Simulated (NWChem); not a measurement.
Molecule: acetone (C3H6O); SMILES CC(C)=O

Program: NWChem. Structure relaxed at the PBE-D3(BJ)/def2-SVP level. B3LYP is NWChem's, with the RPA form of VWN correlation. Ions are spin-unrestricted doublets at the neutral geometry; other ion states weren't tried.

```csv
level,"vertical ionisation energy, ΔSCF (eV)",−ε(HOMO) (eV),ΔSCF minus −ε(HOMO) (eV)
B3LYP/def2-SVP,9.57,6.82,2.75
PBE/def2-SVP,9.39,5.41,3.98
Hartree-Fock/def2-SVP,8.41,11.30,-2.89
LRC-wPBEh/def2-SVP,(withheld),(withheld),(withheld)
M06-2X/def2-SVP,9.75,8.72,1.03
```

Q: Some entries are withheld; supply them.

A: 
- LRC-wPBEh/def2-SVP, vertical ionisation energy, ΔSCF (eV): 9.61
- LRC-wPBEh/def2-SVP, −ε(HOMO) (eV): 8.98
- LRC-wPBEh/def2-SVP, ΔSCF minus −ε(HOMO) (eV): 0.63
